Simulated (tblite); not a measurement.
Species: C3H3FNS (doublet state).
Numbering: `[N:1]#[C:2][C@@H:3]([F:4])[CH2:5][S:6]` (hydrogens: H7 on C3; H8, H9 on C5)

Cartesian coordinates in Å at the GFN2-xTB level; atoms count from 1:
```
atom  x, y, z in Å
N1     2.0886   -1.3014    0.8157
C2     1.3418   -0.4892    0.5260
C3     0.3769    0.5288    0.1386
F4     0.9327    1.3544   -0.8151
C5    -0.8910   -0.1112   -0.4382
S6    -1.8117   -0.9991    0.8215
H7     0.1408    1.1604    1.0079
H8    -1.5315    0.6745   -0.8457
H9    -0.6330   -0.8112   -1.2360
```

Calculated harmonic vibrations of the isolated species, GFN2-xTB (tblite), most abundant isotopes, no scaling. Errors from tens to a few hundred cm⁻¹ against measured bands are possible. One conformer, not necessarily the lowest. Open shells enter through the occupations alone, without spin polarisation, and single modes of such species can be off by tens of per cent.

Harmonic wavenumbers (cm⁻¹): 59.2, 145.3, 236.8, 237.9, 352.7, 536.0, 575.7, 774.8, 797.4, 907.2, 1016.0, 1050.0, 1082.8, 1195.5, 1244.4, 1258.1, 1404.2, 2416.2, 2889.8, 2961.2, 2971.3.

A = 4127, B = 2057, C = 1445 MHz; mass 103.997 u (most abundant isotopes); point group C1, symmetry number 1; spin multiplicity 2.

Task: What is the zero-point energy?

Result: Half the sum of the wavenumbers: 12056 cm⁻¹ = 34.47 kcal/mol.

Task: Entropy at 298.15 K, 1 bar (ideal gas, RRHO, classical rotation)?

Result: Translation 39.86, rotation 27.66, vibration 14.02, spin (R ln 2) 1.38: S = 82.9 cal/(mol K).

Task: And Cp and H(298.15 K) − H(0)?

Result: Cp = 22.70 cal/(mol K), of which vibrations give 14.75 (their classical limit is 21 R = 41.7); H(298.15 K) − H(0) = 4.61 kcal/mol without the zero-point energy, 2.24 from vibrations.

Task: How do the functions run with temperature in this model?

Result: 
| T (K) | S (cal/(mol K)) | Cp (cal/(mol K)) | H − H(0) (kcal/mol) | G − H(0) (kcal/mol) | ln q(vib) |
| --- | --- | --- | --- | --- | --- |
| 100 | 64.1 | 13.3 | 1.03 | -5.38 | 0.76 |
| 200 | 74.8 | 18.1 | 2.61 | -12.36 | 2.02 |
| 300 | 83.1 | 22.8 | 4.65 | -20.27 | 3.30 |
| 500 | 96.6 | 30.6 | 10.04 | -38.29 | 5.79 |
| 800 | 112.7 | 37.4 | 20.34 | -69.79 | 9.28 |
| 1000 | 121.3 | 40.3 | 28.12 | -93.21 | 11.39 |

q(vib) and H(0) count from the zero-point level.

Task: Blend soft modes into free rotors: weight 1/[1 + (100 cm⁻¹/ν̃)⁴] for the oscillator and the rest for a rotor with moment μB/(μ + B), μ = h/(8π²ν), B = 10⁻⁴⁴ kg m². What vibrational entropy results?

Result: 13.00 cal/(mol K) in place of 14.02, which changes −T·S at 298.15 K by +0.30 kcal/mol.

Hindered rotation and anharmonicity are outside this model. Other conformers, if any are populated, would add a mixing term that is left out. The structure is chiral; the term R ln 2 for an equal mix with its mirror image is left out.

Time and hardware: the GFN2-xTB harmonic vibrations run behind this (9 atoms in its input) needed 0.19 s (wall time) on one thread of Arm Neoverse V1, with a peak memory of 0.18 GiB. The host was shared, so the time is rough.
